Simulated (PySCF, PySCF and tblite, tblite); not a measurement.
**C₄H₇ClO: conformers and averaged spectra**

Aim: find the conformers of C₄H₇ClO (`C[C@H](Cl)CC=O`), weigh them, and average their properties.

Computed with tblite 0.8.0 (tight binding) and PySCF 2.14.0 (DFT, with response routines of our own); each step states its level. Atoms count from 0 throughout.

## 1. The molecule as given

13 atoms, charge 0, multiplicity 1; geometry from: MMFF94s geometry.

Bonds of the start (Å): C0–C1 1.52, C0–H6 1.11, C0–H7 1.10, C0–H8 1.09, C1–C3 1.53, C1–Cl2 1.79, C1–H9 1.08, C3–C4 1.50, C3–H10 1.11, C3–H11 1.10, C4–H12 1.10, C4–O5 1.23.

## 2. GFN2-xTB relaxation, conformer 1

The job: settings as JSON, then the geometry in Å.

```
{"job": {"xc": "GFN2-xTB", "basis": "xTB", "kind": "relax"}, "charge": 0, "multiplicity": 1}
C     -1.358800     0.710300     0.217400
C     -0.470300    -0.136100    -0.677500
Cl    -1.460600    -1.423100    -1.427200
C      0.663900    -0.800900     0.101200
C      1.740500     0.160600     0.527100
O      1.770900     1.342100     0.187800
H     -2.181100     1.159200    -0.369400
H     -1.808100     0.126000     1.029100
H     -0.806600     1.532900     0.678900
H     -0.073400     0.468700    -1.481600
H      0.283900    -1.296700     1.014400
H      1.155300    -1.576000    -0.499700
H      2.540100    -0.266600     1.152200
```

Launch:

```sh
OMP_NUM_THREADS=1 python ens_run.py task.json out
```

One launch serves the whole session.

Standard output:

```text
step      E/eV     max force
  0    -564.03876    2.475
  1    -564.04536    3.178
  2    -564.09948    0.266
  3    -564.10198    0.147
  4    -564.10496    0.179
  5    -564.10600    0.148
  6    -564.10708    0.089
  7    -564.10744    0.042
  8    -564.10769    0.046
  9    -564.10787    0.041
 10    -564.10803    0.026
 11    -564.10803    0.026
 12    -564.10808    0.022
 13    -564.10815    0.023
 14    -564.10818    0.026
 15    -564.10826    0.035
 16    -564.10831    0.051
 17    -564.10837    0.027
 18    -564.10843    0.020
 19    -564.10847    0.019
 20    -564.10852    0.023
 21    -564.10856    0.017
 22    -564.10859    0.018
 23    -564.10862    0.014
 24    -564.10865    0.016
 25    -564.10868    0.017
 26    -564.10872    0.017
 27    -564.10876    0.019
 28    -564.10881    0.018
 29    -564.10885    0.016
 30    -564.10889    0.018
 31    -564.10893    0.019
 32    -564.10898    0.021
 33    -564.10902    0.019
 34    -564.10907    0.017
 35    -564.10911    0.018
 36    -564.10916    0.017
 37    -564.10920    0.015
 38    -564.10922    0.016
 39    -564.10925    0.014
 40    -564.10928    0.016
 41    -564.10930    0.011
 42    -564.10932    0.009
 43    -564.10932    0.007
 44    -564.10933    0.006
 45    -564.10933    0.006
 46    -564.10934    0.005
 47    -564.10934    0.004
```

Wall time 0.13 s (1 thread of AMD EPYC 9R45, shared host).

The energy fell by 0.071 eV, and the atoms moved 0.04 Å (root mean square).

**GFN2-xTB relaxation, conformer 2**

The job: settings as JSON, then the geometry in Å.

```
{"job": {"xc": "GFN2-xTB", "basis": "xTB", "kind": "relax"}, "charge": 0, "multiplicity": 1}
C     -1.429100     0.463900    -0.090800
C     -0.510400    -0.646800     0.354600
Cl    -1.222800    -1.475100     1.784300
C      0.879400    -0.134100     0.731600
C      1.629000     0.266900    -0.488800
O      1.960200     1.424900    -0.729800
H     -2.430500     0.076800    -0.336300
H     -1.550700     1.235600     0.690400
H     -1.047500     0.955300    -0.987800
H     -0.439300    -1.405800    -0.423500
H      0.822200     0.707700     1.426500
H      1.471300    -0.928300     1.225300
H      1.863800    -0.540700    -1.196100
```

Standard output:

```text
step      E/eV     max force
  0    -563.98759    2.633
  1    -563.98788    3.322
  2    -564.04575    0.354
  3    -564.04763    0.138
  4    -564.05038    0.257
  5    -564.05215    0.238
  6    -564.05340    0.108
  7    -564.05386    0.062
  8    -564.05418    0.079
  9    -564.05444    0.077
 10    -564.05464    0.048
 11    -564.05480    0.036
 12    -564.05480    0.036
 13    -564.05488    0.031
 14    -564.05512    0.052
 15    -564.05519    0.039
 16    -564.05536    0.067
 17    -564.05563    0.104
 18    -564.05594    0.102
 19    -564.05628    0.072
 20    -564.05663    0.056
 21    -564.05706    0.085
 22    -564.05760    0.087
 23    -564.05822    0.089
 24    -564.05882    0.089
 25    -564.05940    0.098
 26    -564.05986    0.079
 27    -564.06020    0.053
 28    -564.06046    0.046
 29    -564.06074    0.053
 30    -564.06109    0.059
 31    -564.06158    0.118
 32    -564.06210    0.093
 33    -564.06282    0.070
 34    -564.06333    0.051
 35    -564.06360    0.063
 36    -564.06394    0.056
 37    -564.06414    0.043
 38    -564.06429    0.045
 39    -564.06444    0.044
 40    -564.06463    0.043
 41    -564.06486    0.029
 42    -564.06499    0.026
 43    -564.06508    0.027
 44    -564.06516    0.034
 45    -564.06525    0.042
 46    -564.06534    0.039
 47    -564.06541    0.027
 48    -564.06548    0.025
 49    -564.06555    0.024
 50    -564.06562    0.029
 51    -564.06570    0.029
 52    -564.06577    0.044
 53    -564.06581    0.017
 54    -564.06584    0.018
 55    -564.06587    0.017
 56    -564.06592    0.014
 57    -564.06594    0.010
 58    -564.06596    0.010
 59    -564.06597    0.010
 60    -564.06599    0.019
 61    -564.06602    0.030
 62    -564.06607    0.033
 63    -564.06611    0.021
 64    -564.06615    0.013
 65    -564.06617    0.019
 66    -564.06619    0.029
 67    -564.06622    0.030
 68    -564.06624    0.022
 69    -564.06626    0.015
 70    -564.06628    0.010
 71    -564.06629    0.017
 72    -564.06631    0.014
 73    -564.06632    0.007
 74    -564.06632    0.005
 75    -564.06632    0.008
 76    -564.06633    0.008
 77    -564.06633    0.006
 78    -564.06633    0.004
```

Run time: 0.19 s. Hardware: 1 thread of AMD EPYC 9R45, shared host.

The energy fell by 0.079 eV, and the atoms moved 0.15 Å (root mean square).

**GFN2-xTB relaxation, conformer 3**

The job: settings as JSON, then the geometry in Å.

```
{"job": {"xc": "GFN2-xTB", "basis": "xTB", "kind": "relax"}, "charge": 0, "multiplicity": 1}
C     -1.742100     0.317400     0.198900
C     -0.399200     0.015400    -0.430600
Cl    -0.518500    -1.501800    -1.376200
C      0.681400    -0.127500     0.639100
C      2.049500    -0.139300     0.030300
O      2.847900     0.778400     0.170400
H     -2.521000     0.428100    -0.575100
H     -2.059900    -0.464300     0.895300
H     -1.708400     1.258000     0.760200
H     -0.133200     0.803200    -1.123700
H      0.637400     0.706500     1.345500
H      0.560300    -1.056700     1.234300
H      2.301400    -1.017000    -0.580200
```

Standard output:

```text
step      E/eV     max force
  0    -563.98550    2.115
  1    -563.99554    2.741
  2    -564.03774    0.204
  3    -564.04021    0.166
  4    -564.04444    0.141
  5    -564.04546    0.102
  6    -564.04640    0.062
  7    -564.04678    0.061
  8    -564.04733    0.072
  9    -564.04786    0.098
 10    -564.04836    0.078
 11    -564.04872    0.045
 12    -564.04905    0.062
 13    -564.04947    0.072
 14    -564.04996    0.082
 15    -564.05040    0.056
 16    -564.05077    0.049
 17    -564.05114    0.063
 18    -564.05159    0.075
 19    -564.05211    0.065
 20    -564.05269    0.056
 21    -564.05335    0.061
 22    -564.05414    0.094
 23    -564.05503    0.107
 24    -564.05583    0.069
 25    -564.05640    0.067
 26    -564.05680    0.065
 27    -564.05720    0.062
 28    -564.05761    0.055
 29    -564.05797    0.046
 30    -564.05829    0.053
 31    -564.05865    0.070
 32    -564.05913    0.067
 33    -564.05964    0.134
 34    -564.05986    0.118
 35    -564.06039    0.051
 36    -564.06067    0.048
 37    -564.06103    0.043
 38    -564.06138    0.057
 39    -564.06182    0.104
 40    -564.06211    0.100
 41    -564.06237    0.043
 42    -564.06253    0.039
 43    -564.06253    0.039
 44    -564.06262    0.029
 45    -564.06282    0.066
 46    -564.06290    0.045
 47    -564.06298    0.040
 48    -564.06317    0.024
 49    -564.06322    0.024
 50    -564.06334    0.022
 51    -564.06339    0.019
 52    -564.06346    0.017
 53    -564.06351    0.020
 54    -564.06357    0.020
 55    -564.06362    0.017
 56    -564.06368    0.022
 57    -564.06374    0.019
 58    -564.06380    0.019
 59    -564.06385    0.021
 60    -564.06392    0.021
 61    -564.06401    0.029
 62    -564.06412    0.025
 63    -564.06422    0.029
 64    -564.06430    0.025
 65    -564.06437    0.020
 66    -564.06443    0.022
 67    -564.06450    0.024
 68    -564.06455    0.024
 69    -564.06462    0.025
 70    -564.06469    0.029
 71    -564.06474    0.022
 72    -564.06478    0.013
 73    -564.06481    0.016
 74    -564.06484    0.018
 75    -564.06488    0.021
 76    -564.06493    0.020
 77    -564.06497    0.017
 78    -564.06501    0.018
 79    -564.06506    0.021
 80    -564.06512    0.030
 81    -564.06517    0.021
 82    -564.06522    0.023
 83    -564.06527    0.023
 84    -564.06530    0.016
 85    -564.06533    0.020
 86    -564.06535    0.015
 87    -564.06536    0.010
 88    -564.06537    0.008
 89    -564.06538    0.013
 90    -564.06540    0.013
 91    -564.06541    0.012
 92    -564.06543    0.012
 93    -564.06545    0.012
 94    -564.06547    0.011
 95    -564.06549    0.012
 96    -564.06551    0.012
 97    -564.06553    0.017
 98    -564.06555    0.020
 99    -564.06558    0.014
100    -564.06560    0.012
101    -564.06561    0.011
102    -564.06563    0.011
103    -564.06564    0.019
104    -564.06566    0.008
105    -564.06567    0.006
106    -564.06567    0.005
107    -564.06567    0.006
108    -564.06568    0.005
109    -564.06568    0.003
```

It took 0.28 s on 1 thread of AMD EPYC 9R45, shared host.

Relaxing gained 0.080 eV and moved the atoms by 0.19 Å on average (rms).

## 3. GFN2-xTB relaxation, conformer 4

The job: settings as JSON, then the geometry in Å.

```
{"job": {"xc": "GFN2-xTB", "basis": "xTB", "kind": "relax"}, "charge": 0, "multiplicity": 1}
C     -1.444200    -0.255100    -0.378500
C     -0.465700     0.765900     0.170100
Cl    -0.058400     1.970800    -1.072800
C      0.806400     0.131200     0.728700
C      1.547000    -0.695500    -0.279400
O      1.676200    -1.911400    -0.199400
H     -1.053100    -0.778600    -1.253200
H     -1.703900    -0.993100     0.386500
H     -2.376600     0.238100    -0.683100
H     -0.953700     1.316500     0.991700
H      1.492700     0.884600     1.116600
H      0.550400    -0.535300     1.580300
H      1.978200    -0.137700    -1.125200
```

Standard output:

```text
step      E/eV     max force
  0    -563.99326    2.066
  1    -563.99972    2.800
  2    -564.04246    0.258
  3    -564.04497    0.146
  4    -564.04869    0.140
  5    -564.05025    0.170
  6    -564.05277    0.145
  7    -564.05379    0.075
  8    -564.05458    0.089
  9    -564.05529    0.087
 10    -564.05603    0.088
 11    -564.05662    0.070
 12    -564.05718    0.073
 13    -564.05788    0.095
 14    -564.05877    0.105
 15    -564.05964    0.088
 16    -564.06029    0.073
 17    -564.06077    0.066
 18    -564.06125    0.076
 19    -564.06181    0.084
 20    -564.06242    0.105
 21    -564.06300    0.085
 22    -564.06346    0.056
 23    -564.06380    0.047
 24    -564.06405    0.049
 25    -564.06430    0.060
 26    -564.06461    0.054
 27    -564.06501    0.065
 28    -564.06546    0.052
 29    -564.06595    0.063
 30    -564.06656    0.081
 31    -564.06730    0.080
 32    -564.06803    0.087
 33    -564.06857    0.065
 34    -564.06895    0.054
 35    -564.06926    0.066
 36    -564.06949    0.100
 37    -564.06993    0.060
 38    -564.07031    0.071
 39    -564.07055    0.041
 40    -564.07078    0.044
 41    -564.07104    0.046
 42    -564.07132    0.043
 43    -564.07158    0.041
 44    -564.07180    0.040
 45    -564.07180    0.040
 46    -564.07189    0.029
 47    -564.07204    0.043
 48    -564.07208    0.046
 49    -564.07212    0.024
 50    -564.07219    0.018
 51    -564.07221    0.017
 52    -564.07225    0.013
 53    -564.07227    0.013
 54    -564.07229    0.011
 55    -564.07231    0.014
 56    -564.07233    0.014
 57    -564.07235    0.011
 58    -564.07237    0.011
 59    -564.07239    0.011
 60    -564.07241    0.013
 61    -564.07242    0.011
 62    -564.07244    0.010
 63    -564.07245    0.012
 64    -564.07247    0.014
 65    -564.07249    0.013
 66    -564.07251    0.011
 67    -564.07253    0.015
 68    -564.07256    0.017
 69    -564.07258    0.013
 70    -564.07259    0.009
 71    -564.07260    0.008
 72    -564.07261    0.010
 73    -564.07262    0.009
 74    -564.07263    0.007
 75    -564.07264    0.007
 76    -564.07264    0.006
 77    -564.07265    0.007
 78    -564.07265    0.005
 79    -564.07265    0.003
```

Wall time 0.21 s (1 thread of AMD EPYC 9R45, shared host).

The energy fell by 0.079 eV, and the atoms moved 0.15 Å (root mean square).

**GFN2-xTB relaxation, conformer 5**

The job: settings as JSON, then the geometry in Å.

```
{"job": {"xc": "GFN2-xTB", "basis": "xTB", "kind": "relax"}, "charge": 0, "multiplicity": 1}
C     -1.772600     0.105100    -0.098000
C     -0.346600     0.521600     0.182300
Cl    -0.035600     2.122300    -0.541300
C      0.641300    -0.494300    -0.383400
C      2.032900    -0.335400     0.185500
O      2.287600     0.193400     1.251800
H     -2.008900    -0.852100     0.367800
H     -2.481000     0.849400     0.305700
H     -1.958700     0.006500    -1.171800
H     -0.219100     0.635700     1.277400
H      0.330400    -1.526600    -0.132700
H      0.695200    -0.430500    -1.465300
H      2.830500    -0.794700    -0.413300
```

Standard output:

```text
step      E/eV     max force
  0    -564.00974    1.678
  1    -564.02210    2.180
  2    -564.05096    0.291
  3    -564.05369    0.156
  4    -564.05650    0.099
  5    -564.05716    0.084
  6    -564.05795    0.056
  7    -564.05820    0.048
  8    -564.05849    0.040
  9    -564.05864    0.031
 10    -564.05864    0.031
 11    -564.05869    0.026
 12    -564.05878    0.035
 13    -564.05882    0.031
 14    -564.05888    0.034
 15    -564.05902    0.033
 16    -564.05908    0.041
 17    -564.05924    0.041
 18    -564.05935    0.030
 19    -564.05944    0.028
 20    -564.05950    0.021
 21    -564.05955    0.023
 22    -564.05959    0.020
 23    -564.05963    0.022
 24    -564.05968    0.023
 25    -564.05973    0.020
 26    -564.05976    0.015
 27    -564.05979    0.011
 28    -564.05981    0.011
 29    -564.05983    0.015
 30    -564.05985    0.015
 31    -564.05986    0.011
 32    -564.05988    0.009
 33    -564.05989    0.009
 34    -564.05990    0.013
 35    -564.05992    0.015
 36    -564.05994    0.014
 37    -564.05996    0.015
 38    -564.06000    0.016
 39    -564.06003    0.016
 40    -564.06006    0.011
 41    -564.06008    0.010
 42    -564.06009    0.009
 43    -564.06010    0.009
 44    -564.06011    0.007
 45    -564.06012    0.006
 46    -564.06012    0.005
 47    -564.06013    0.004
```

Wall time 0.11 s (1 thread of AMD EPYC 9R45, shared host).

Gain 0.050 eV; displacement 0.04 Å root mean square.

**GFN2-xTB relaxation, conformer 6**

The job: settings as JSON, then the geometry in Å.

```
{"job": {"xc": "GFN2-xTB", "basis": "xTB", "kind": "relax"}, "charge": 0, "multiplicity": 1}
C     -1.356600     0.673800     0.008800
C     -0.498500    -0.443800    -0.549000
Cl    -1.470400    -1.946900    -0.614900
C      0.739400    -0.709700     0.304600
C      1.692700     0.440700     0.249000
O      2.664700     0.465400    -0.503500
H     -2.264300     0.812000    -0.605100
H     -1.675700     0.478400     1.043000
H     -0.823300     1.627300     0.006000
H     -0.206100    -0.210600    -1.563400
H      0.482600    -0.889000     1.363400
H      1.270100    -1.609600    -0.041800
H      1.440900     1.312500     0.885300
```

Standard output:

```text
step      E/eV     max force
  0    -563.93439    2.494
  1    -563.94700    3.295
  2    -564.00525    0.287
  3    -564.00877    0.182
  4    -564.01354    0.174
  5    -564.01470    0.124
  6    -564.01581    0.066
  7    -564.01615    0.041
  8    -564.01642    0.039
  9    -564.01642    0.039
 10    -564.01651    0.040
 11    -564.01665    0.030
 12    -564.01671    0.028
 13    -564.01684    0.031
 14    -564.01688    0.021
 15    -564.01695    0.021
 16    -564.01702    0.028
 17    -564.01710    0.026
 18    -564.01715    0.014
 19    -564.01718    0.016
 20    -564.01721    0.022
 21    -564.01726    0.032
 22    -564.01733    0.033
 23    -564.01739    0.023
 24    -564.01746    0.021
 25    -564.01753    0.025
 26    -564.01761    0.032
 27    -564.01769    0.029
 28    -564.01777    0.029
 29    -564.01787    0.032
 30    -564.01799    0.029
 31    -564.01813    0.034
 32    -564.01826    0.033
 33    -564.01837    0.026
 34    -564.01848    0.034
 35    -564.01858    0.034
 36    -564.01870    0.028
 37    -564.01880    0.026
 38    -564.01889    0.028
 39    -564.01899    0.033
 40    -564.01907    0.023
 41    -564.01911    0.015
 42    -564.01912    0.012
 43    -564.01913    0.011
 44    -564.01915    0.011
 45    -564.01916    0.009
 46    -564.01917    0.008
 47    -564.01917    0.006
 48    -564.01918    0.008
 49    -564.01918    0.006
 50    -564.01919    0.005
 51    -564.01919    0.005
 52    -564.01919    0.006
 53    -564.01920    0.008
 54    -564.01920    0.006
 55    -564.01921    0.005
 56    -564.01921    0.005
 57    -564.01921    0.004
 58    -564.01921    0.004
```

Wall time 0.14 s (1 thread of AMD EPYC 9R45, shared host).

Gain 0.085 eV; displacement 0.07 Å root mean square.

(Continued in part 2 of 4.)
